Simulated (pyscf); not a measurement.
PySCF, gas phase, ωB97X-D3(BJ)/def2-SVP geometries.

For H₂C=CH–F + trifluoromethyl (F–C•(F)–F) → F–CH•–CH₂–C(F)(F)–F, an addition (doublet surface; none broken, C–C formed), PBE/def2-TZVP gives ΔE‡ = -0.5 kcal/mol and ΔE = -31.6 kcal/mol (zero: the separated reactants). In which direction and how far do r²SCAN/def2-TZVP, PBE0-D3(BJ)/def2-TZVP, ωB97M-D3(BJ)/def2-TZVP move these?

r²SCAN: ΔE‡ = -0.7 kcal/mol, ΔE = -35.8 kcal/mol; PBE0-D3(BJ): ΔE‡ = 0.2 kcal/mol, ΔE = -37.1 kcal/mol; ωB97M-D3(BJ): ΔE‡ = 1.8 kcal/mol, ΔE = -35.3 kcal/mol. PBE's barrier matches one of them and lies within 2.3 kcal/mol of the others. Its reaction energy lies over all of them, by 3.7 to 5.6 kcal/mol. At PBE, r²SCAN this geometry lies under the reactants; these are single points on another level's saddle, and their own saddles were not sought. A negative value does not rule out a barrier, since a saddle that follows a weakly bound complex can lie under the separated reactants. One saddle was located; it need not be the lowest between these sides.
